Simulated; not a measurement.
System: C₅H₁₀N (charge 0, doublet). It need not be the lowest isomer of its formula. SMILES: NC1[CH]CCC1
Structure (B3LYP-D3(BJ)/def2-TZVP minimum search):
```
C
H 1 1.1080
N 1 1.4703 2 111.08
H 3 1.0142 1 110.12 2 66.33
H 3 1.0151 4 106.52 1 119.25
C 1 1.4939 2 108.83 3 125.16
H 6 1.0817 1 123.44 2 -78.97
C 6 1.4900 7 124.55 1 177.88
H 8 1.0946 6 113.54 7 47.91
H 8 1.1009 9 105.78 6 121.76
C 1 1.5403 2 108.16 6 111.24
H 11 1.0913 1 112.92 2 38.25
H 11 1.0928 12 108.10 1 -118.99
C 11 1.5336 12 113.24 13 -122.66
H 14 1.0902 11 112.91 12 76.82
H 14 1.0931 15 107.43 11 121.56
```
Charge 0, spin multiplicity 2.


Wanted: enthalpy of formation at 298 K (from the atomisation energy, B3LYP-D3(BJ)/def2-TZVP harmonic zero-point and thermal terms from the program, and the atoms' enthalpies of formation in the G2/97 table; no spin-orbit terms, and no core term in the frozen-core levels), in kcal/mol. Correlated levels leave the core frozen unless marked. UHF or UKS for open shells. No spin-orbit coupling. No relativistic terms. The coupled-cluster limit lacks core correlation, which all-electron functionals hold. CBS(X,Y): correlation extrapolated as X^-3; Hartree-Fock from the larger set. The bracket is a focal-point correction in the basis named.

| level | program | enthalpy of formation at 298 K (kcal/mol) | minus last row |
|---|---|---|---|
| HF/STO-3G | unnamed code | 187.4 | 152.4 |
| HF/cc-pVQZ | unnamed code | 433.3 | 398.3 |
| BLYP-D4/def2-TZVPD | unnamed code + dftd4 | 37.1 | 2.1 |
| PBE0-D3(BJ)/def2-TZVP | unnamed code + dftd3 | 15.9 | -19.1 |
| PBE0/def2-TZVPD | unnamed code | 22.1 | -12.9 |
| r2SCAN0/def2-TZVPD | unnamed code | 46.6 | 11.6 |
| CAM-B3LYP-D3(BJ)/def2-TZVPD | unnamed code + dftd3 | 24.8 | -10.2 |
| LC-wPBE-D4/def2-TZVPD | unnamed code + dftd4 | 18.4 | -16.6 |
| wB97X-V/def2-TZVPD | unnamed code | 29.3 | -5.7 |
| CCSD/6-31G* | unnamed code | 181.8 | 146.8 |
| CCSD/cc-pVDZ | unnamed code | 161.8 | 126.8 |
| CCSD(T)/STO-3G | unnamed code | 17.8 | -17.2 |
| CCSD(T)/cc-pwCVTZ | unnamed code | 71.8 | 36.8 |
| CCSD(T) with core electrons/cc-pwCVTZ | unnamed code | 65.6 | 30.6 |
| RI-MP2/CBS(cc-pVTZ,cc-pVQZ)+[CCSD(T)-MP2]/cc-pVTZ | unnamed code | 35.0 | 0.0 |
